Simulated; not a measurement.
Job for the program: R-PBE/def2-TZVPPD on CH4O (SMILES CO) with ghost functions, monomers drawn apart or pushed together. Files ending in .json are basis or fitting sets from the Basis Set Exchange.

Input:
```yaml
crystal:
  periodic: [false, false, false]
  atoms:
    - {symbol: C, position_ang: [0.15723358, 0.41293195, 3.48893517]}
    - {symbol: O, position_ang: [-0.30782362, -0.79772207, 2.91792864]}
    - {symbol: H, position_ang: [1.19392894, 0.63312885, 3.20751809]}
    - {symbol: H, position_ang: [0.11559238, 0.29558563, 4.57136978]}
    - {symbol: H, position_ang: [-0.46896282, 1.26957204, 3.21244300]}
    - {symbol: H, position_ang: [-0.27577726, -0.70889845, 1.95712439]}
basis:
  gaussian:
    orbitals: def2-TZVPPD.json
    ghost_atoms:
      - {symbol: C, position_ang: [0.59472112, -0.26677288, -0.04863965]}
      - {symbol: C, position_ang: [-0.64630228, 0.20186714, -0.04426502]}
      - {symbol: H, position_ang: [0.81926557, -1.28237406, -0.35108271]}
      - {symbol: H, position_ang: [1.43606230, 0.34779284, 0.24828459]}
      - {symbol: H, position_ang: [-0.86957843, 1.21851583, 0.25619678]}
      - {symbol: H, position_ang: [-1.48794915, -0.41104566, -0.34311878]}
hamiltonian:
  xc: {name: PBE}
scf: {lower_state_search: off}
```

It printed:

```
WARN dft: RAYON_NUM_THREADS=1 ignored (pool sized by the plan → 1); use --threads N
Functional definition: PBE
these checks for a lower state are left out or cut short: stability, starts, cluster_reference, orbital_swaps, neighbouring_geometries, increment
integrals: 0.17 GiB planned
1114 factors; their error is unknown
mean field: 1.51 GiB planned
mean field evaluation 1: about -3139.4538 eV, gradient 6.0e1 eV
mean field evaluation 2: about -3118.2698 eV, gradient 1.2e2 eV
mean field evaluation 4: about -3146.4529 eV, gradient 8.4e0 eV
mean field evaluation 8: about -3146.5917 eV, gradient 2.4e-2 eV
mean field evaluation 16: about -3146.5716 eV, gradient 1.3e-5 eV
mean field -3146.57158452 eV, -115.6343729084 hartree, gradient 1.9e-6 eV, S^2 0.000000; 0 other end points of the search recorded, 0 dependent functions left out
reference -3146.57162703 eV, -115.6343744704 hartree; 9, 9 occupied and 278, 278 virtual orbitals, 1114 factors
Total energy: -3146.57162703 eV, -115.6343744704 hartree
Checks for a lower state left out: stability, starts, cluster_reference, orbital_swaps, neighbouring_geometries, increment
```

The calculation finished and met its thresholds.

Cost: about 2.5 core-seconds (a rough figure).
